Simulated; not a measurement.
# How the smallest direct gap on the k points sampled of SnBr2 (Pnma, No. 62; cell taken from a computed entry) moves with the method

No measured value is used here.

```csv
level (code),value (eV)
LDA,2.07
PBEsol,2.10
PBEsol+SOC,1.99
G0W0@PBEsol,3.69
```

Computed values are for a static lattice. Spin–orbit coupling is included only where a level's name says +SOC; with heavier elements it mostly lowers gaps and can invert bands.  G0W0@PBEsol: filled d or f shells below the valence bands can shift G0W0 gaps through exchange with them, which wasn't tested here. G0W0@PBEsol: the correction to the complete basis was taken at k points off the band edges. Values are at the PBEsol cell; G0W0@PBEsol is at another, larger fixed cell, not relaxed at this level and not confirmed as the measured one. PBEsol's own smallest gap is 2.36 eV in that cell, against 2.10 eV at the PBEsol cell, so part of the rise to G0W0 comes from the structure and not from the method. The program's density-functional and Hartree–Fock values are scalar-relativistic unless marked +SOC, with PAW data made under PBE.

The program is a quantum-chemistry and plane-wave code.
